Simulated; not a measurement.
From CH5N to C4H11N: predicting a member

On one C centre that keeps NH2, n of the H ligands are replaced by CH3. The HOMO–LUMO gap y in eV at wB97M-V/def2-TZVPP. Shapes, held fixed at every level: PBE0-D4/def2-TZVP. Flexible molecules stand in one conformer, not always the lowest. Programs: an electronic-structure code.

| molecule | n | y (eV) |
| --- | --- | --- |
| CH5N | 0 | 11.76 |
| C2H7N | 1 | 11.73 |
| C3H9N | 2 | ? |
| C4H11N | 3 | 11.53 |

Fit y = c + s·n to the known rows and predict C3H9N.


1. Means of the 3 rows: n = 1.33333, y = 11.673.
2. Σ(Δn)² = 4.6667, Σ(Δn·Δy) = -0.37333, so the slope is -0.37333/4.6667 = -0.079999.
3. Intercept: 11.673 − (-0.079999) × 1.33333 = 11.780. The largest residual of the fit is 0.030.
4. C3H9N: 11.780 + (-0.079999) × 2 = 11.62 eV.

The run gave 11.65 eV, so the prediction is off by -0.03 eV, about the scatter of the fit. The step per swap changes from -0.03 to -0.12 eV along the series, so a line misses the bend. Other levels give for C3H9N: PBE-D4/def2-TZVPP 5.53; B3LYP-D4/def2-TZVPP 7.24; BHLYP-D4/def2-TZVPP 9.83 eV. Orbital gaps aren't excitation energies, and the LUMO depends on the basis.

Time and hardware: 16 timed runs behind this (inputs of 7 to 16 atoms) needed 1.1 to 19 s of wall time each (median 2.8 s), on 2 to 4 threads of Arm Neoverse V2 (where recorded). Some hosts were shared with other jobs. The program was a development build.
